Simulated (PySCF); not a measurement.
**Telling isomers of C₅H₄O₂ apart by NMR**

PySCF calculation with B3LYP/pcJ-1 coupling constants (spin–dipole term left out of most H,H and C,H couplings), shielding tensors at PBE0/pcSseg-1 (GIAO) and coordinates at the PBE0-D3(BJ)/def2-SVP level; a single conformation, gas phase, non-relativistic, one averaged value for each set of equivalent atoms.

Scale: ¹H and ¹³C vs TMS (reference shieldings calculated alike). Multiplet labels drop J under 1 Hz and among equivalent protons, and merge close values. Unscaled 3J(H,H) run several per cent high. Shifts are as computed. Against solution values, carbons near 30 ppm lie about +2 ppm off and those near 130 ppm about +5 ppm. Of 1211 compounds with measured shifts, 218 miss one by over three times the rms of a fit or turn the order of signals round; such compounds aren't used in these exercises.

(1) Tabulate the signals of `O=c1ccocc1`, `O=C1C=CC(=O)C1`, `O=Cc1ccco1` and their relative energies.

(2) What is the quickest way to tell O=c1ccocc1 from O=Cc1ccco1?

(3) What is the quickest way to tell O=c1ccocc1 from O=C1C=CC(=O)C1?

(4) What is the quickest way to tell O=C1C=CC(=O)C1 from O=Cc1ccco1?

## Answers

(1) 
```json
{"SMILES": "O=c1ccocc1", "carbon types": "1×C 4×CH", "δC": "174.2, 158.9, 126.6", "δH": "7.52 (d, 2H), 6.21 (d, 2H)", "E rel. (kcal/mol)": "5.9"}
{"SMILES": "O=C1C=CC(=O)C1", "carbon types": "2×C 2×CH 1×CH2", "δC": "204.8, 157.5, 41.6", "δH": "7.22 (s, 2H), 2.56 (s, 2H)", "E rel. (kcal/mol)": "0.0"}
{"SMILES": "O=Cc1ccco1", "carbon types": "1×C 4×CH", "δC": "181.1, 157.6, 150.8, 121.3, 118.3", "δH": "9.76 (s, 1H), 7.52 (d, 1H), 7.50 (d, 1H), 6.75 (dd, 1H)", "E rel. (kcal/mol)": "7.3"}
```

Energies are electronic energies at PBE0/pcSseg-1 on these geometries, without zero-point or thermal terms, each for the one conformer computed, which needn't be the lowest.

(2) Count the carbon signals: 3 against 5. The first has a ring carbonyl carbon (C) at 174.2 ppm, the second an aldehyde carbonyl carbon (CH) at 181.1 ppm. In the proton spectra the most deshielded non-exchanging signals are 7.52 (d, J = 7.0 Hz, 2H) and 9.76 (s, 1H).

(3) Both give the same number of carbon signals, but DEPT or the intensities differ. The first has a unsaturated ring CH at 126.6 ppm, the second an sp3 CH2 α to a carbonyl at 41.6 ppm. Their most deshielded carbons lie at 174.2 and 204.8 ppm.

(4) Count the carbon signals: 3 against 5. The first has an sp3 CH2 α to a carbonyl at 41.6 ppm, the second a substituted aromatic carbon next to the ring oxygen (C) at 157.6 ppm. Their most deshielded carbons lie at 204.8 and 181.1 ppm. In the proton spectra the most deshielded non-exchanging signals are 7.22 (s, 2H) and 9.76 (s, 1H).

Wall time of the runs with 11 atoms in the input: PBE0/pcSseg-1 NMR shielding (2 runs), 9.3 to 11 s each; B3LYP/pcJ-1 indirect spin-spin coupling (3 runs), 19 to 25 s each. They ran on one thread (processor not recorded). The times give a sense of scale, and aren't a controlled comparison.
